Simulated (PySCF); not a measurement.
All runs: PySCF with density fitting, gas phase, non-relativistic, closed shells, each molecule at its own PBE0-D3(BJ)/def2-TZVP geometry. Shieldings use GIAOs. Starting from KT3/pcSseg-2, one thing was changed at a time: the functional to wB97X-D, the functional to PBE0, the functional to B97-2.

Changes against KT3/pcSseg-2 in 7 molecules:

```tsv
molecule	changed to	HOMO energy (eV)	mean 15N shielding (ppm)	mean 1H shielding (ppm)	mean 13C shielding (ppm)
[C-]#[N+]C1CC1	wB97X-D	-3.07	-12.6	+0.03	-2.6
[C-]#[N+]C1CC1	PBE0	-1.23	-11.1	-0.08	-2.5
[C-]#[N+]C1CC1	B97-2	-0.96	-7.0	+0.03	-2.1
N#CC1CC1	wB97X-D	-3.09	-21.8	-0.01	-0.7
N#CC1CC1	PBE0	-1.25	-21.4	-0.11	-0.4
N#CC1CC1	B97-2	-0.97	-15.5	0.00	-0.5
c1cc[nH]c1	wB97X-D	-2.83	-6.0	-0.12	-9.8
c1cc[nH]c1	PBE0	-1.04	-5.6	-0.22	-8.1
c1cc[nH]c1	B97-2	-0.78	-3.7	-0.07	-6.3
NCC(F)(F)F	wB97X-D	-3.33	+7.9	+0.09	+1.8
NCC(F)(F)F	PBE0	-1.40	+7.8	-0.03	+2.0
NCC(F)(F)F	B97-2	-1.12	+5.7	+0.08	+2.0
[C-]#[N+]CC=C	wB97X-D	-3.07	-13.6	-0.05	-8.3
[C-]#[N+]CC=C	PBE0	-1.20	-11.4	-0.19	-8.1
[C-]#[N+]CC=C	B97-2	-0.92	-7.7	-0.04	-5.9
C/C=C\C#N	wB97X-D	-2.89	-20.1	-0.04	-5.9
C/C=C\C#N	PBE0	-1.10	-21.9	-0.18	-5.5
C/C=C\C#N	B97-2	-0.85	-15.1	-0.05	-4.1
C=CCC#N	wB97X-D	-3.03	-22.3	-0.06	-6.3
C=CCC#N	PBE0	-1.16	-22.0	-0.20	-5.8
C=CCC#N	B97-2	-0.89	-15.7	-0.05	-4.2
```

For `C/C=C/C#N` the KT3/pcSseg-2 run gave HOMO energy -6.87 eV, mean 15N shielding -26.3 ppm, mean 1H shielding 28.00 ppm, mean 13C shielding 85.5 ppm. The changed runs lost their labels:

```json
{"run": "A", "HOMO energy (eV)": "-7.73", "mean 15N shielding (ppm)": "-42.3", "mean 1H shielding (ppm)": "27.97", "mean 13C shielding (ppm)": "81.3"}
{"run": "B", "HOMO energy (eV)": "-7.98", "mean 15N shielding (ppm)": "-48.6", "mean 1H shielding (ppm)": "27.83", "mean 13C shielding (ppm)": "79.9"}
{"run": "C", "HOMO energy (eV)": "-9.77", "mean 15N shielding (ppm)": "-47.4", "mean 1H shielding (ppm)": "27.97", "mean 13C shielding (ppm)": "79.5"}
```

Problem. Which run belongs to which change?

Solution. A: B97-2; B: PBE0; C: wB97X-D.

```
run  change of HOMO energy (eV), here / mean of the others  change of mean 15N shielding (ppm), here / mean of the others  change of mean 1H shielding (ppm), here / mean of the others  change of mean 13C shielding (ppm), here / mean of the others  next best match
  A                                          -0.86 / -0.93                                                   -16.0 / -8.4                                                 -0.03 / -0.01                                                    -4.2 / -3.0             PBE0
  B                                          -1.11 / -1.20                                                  -22.3 / -12.2                                                 -0.17 / -0.14                                                    -5.6 / -4.1            B97-2
  C                                          -2.90 / -3.04                                                  -21.1 / -12.6                                                 -0.03 / -0.02                                                    -6.0 / -4.5             PBE0
```

Each run is given to the change whose mean effect on the other molecules lies nearest, every quantity measured in units of its scatter between molecules.

Problem. Would one quantity have been enough? Give each run to the change with the nearest mean effect on that quantity alone.

Solution. HOMO energy: 3 of 3 runs rightly; mean 1H shielding: 2 of 3 runs rightly; mean 15N shielding: 1 of 3 runs rightly; mean 13C shielding: 1 of 3 runs rightly.

Only sets that this rule tells apart clearly are shown.

Wall times with 10 atoms in the input: B97-2/pcSseg-2 NMR shielding (8 runs), 14 to 46 s each; PBE0/pcSseg-2 NMR shielding (8 runs), 20 to 50 s each; wB97X-D/pcSseg-2 NMR shielding (8 runs), 19 to 62 s each; KT3/pcSseg-2 NMR shielding (8 runs), 21 to 62 s each. They ran on 1 to 2 threads of various AMD EPYC, Arm Neoverse and Intel Xeon processors. This isn't a like-for-like benchmark. The hosts were shared with other jobs, which can slow a run.
